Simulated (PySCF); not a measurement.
**[C2H4]+ (SMILES [CH2][CH2+]) at UB3LYP/STO-3G**

Aim: the energy change on altering one bond length of [C2H4]+ at UB3LYP/STO-3G, from 2 runs. Input form: a Python script.

The calculation is run with PySCF 2.14.0.

8 further runs of the same task are left out: 8 set aside as unsound or not needed.

## 1. The structure to begin with

The species is [C2H4]+ (6 atoms), meant as a doublet with charge +1. SMILES: `[CH2][CH2+]`. The shape is that of a GFN2-xTB optimisation. This is one conformer, not always the lowest.

Bond lengths: C1–C2 1.307 Å, C1–H3 1.097 Å, C1–H4 1.098 Å, C2–H5 1.097 Å, C2–H6 1.097 Å. Angles: C1–C2–H5 125.0°, C1–C2–H6 125.1°, C2–C1–H3 125.1°, C2–C1–H4 125.0°, H5–C2–H6 109.9°, H3–C1–H4 109.9°.

## 2. A single-point energy at UB3LYP/STO-3G

The input, calc.py:

```python
from pyscf import gto, dft

molecule = gto.M(
    atom=[
    ('C', (-0.161720, -0.630520, -0.058830)),
    ('C', (0.161070, 0.630500, 0.058990)),
    ('H', (-1.053630, -1.096470, 0.377870)),
    ('H', (0.421130, -1.380370, -0.609050)),
    ('H', (0.716390, 1.210870, -0.688350)),
    ('H', (-0.083230, 1.265990, 0.919370)),
],
    verbose=3,
    spin=1,
    max_memory=1860,
    charge=1,
    basis='sto-3g',
)

calc0 = dft.UKS(molecule)
calc0.xc = 'b3lyp'
calc0.conv_tol = 1e-10
calc0.grids.level = 5
calc0.kernel()
if not calc0.converged:
    calc0 = calc0.newton().run(calc0.mo_coeff, calc0.mo_occ)

e_tot = calc0.e_tot
print(f'total energy: {e_tot:.8f} hartree')
```

Started as:

```sh
OMP_NUM_THREADS=1 python calc.py
```

The program printed:

```text
converged SCF energy = -77.2661813819607  <S^2> = 0.7534101  2S+1 = 2.0034072
total energy: -77.26618138 hartree
```

It took 3.3 s on 1 thread of Arm Neoverse V2, shared host; peak memory 0.18 GiB.

## 3. The distorted shape

The input, job.py:

```python
from pyscf import gto, dft

mol = gto.M(
    atom=[
    ('C', (-0.272797, -0.746608, 0.090656)),
    ('C', (0.049993, 0.514412, 0.208476)),
    ('H', (-1.164707, -1.212558, 0.527356)),
    ('H', (0.310053, -1.496458, -0.459564)),
    ('H', (0.716390, 1.210870, -0.688350)),
    ('H', (-0.194307, 1.149902, 1.068856)),
],
    basis='sto-3g',
    max_memory=1860,
    verbose=3,
    charge=1,
    spin=1,
)

calc0 = dft.UKS(mol, xc='b3lyp')
calc0.grids.level = 5
calc0.conv_tol = 1e-10
calc0.kernel()
if not calc0.converged:
    calc0 = calc0.newton().run(calc0.mo_coeff, calc0.mo_occ)

e_final = calc0.e_tot
print(f'total energy: {e_final:.8f} hartree')
```

Started as:

```sh
OMP_NUM_THREADS=1 python job.py
```

The program printed:

```text
converged SCF energy = -77.2487581181754  <S^2> = 0.75370106  2S+1 = 2.0036976
total energy: -77.24875812 hartree
```

It took 3.6 s on 1 thread of Arm Neoverse V2, shared host; peak memory 0.18 GiB.

## 4. Results

Level: UB3LYP/STO-3G.

| quantity | value |
| --- | --- |
| first shape: total energy | -77.26618 Eh |
| first shape: HOMO energy (highest over α and β) | -16.30 eV |
| first shape: LUMO energy (lowest over α and β) | -12.59 eV |
| first shape: ⟨S²⟩ | 0.753 |
| distorted shape: total energy | -77.24876 Eh |
| distorted shape: HOMO energy (highest over α and β) | -15.89 eV |
| distorted shape: LUMO energy (lowest over α and β) | -12.30 eV |
| distorted shape: ⟨S²⟩ | 0.754 |
| energy change with the C2–H5 bond stretched from 1.097 to 1.317 Å | 0.474 eV |

With the C2–H5 bond stretched from 1.097 to 1.317 Å the energy rises by 0.47 eV (10.9 kcal/mol). The first shape isn't relaxed at this level, so the change isn't measured from a minimum. The minimal basis adds a large error of its own. Mulliken charges (first shape) run from +0.03 on C2 to +0.24 on H3.
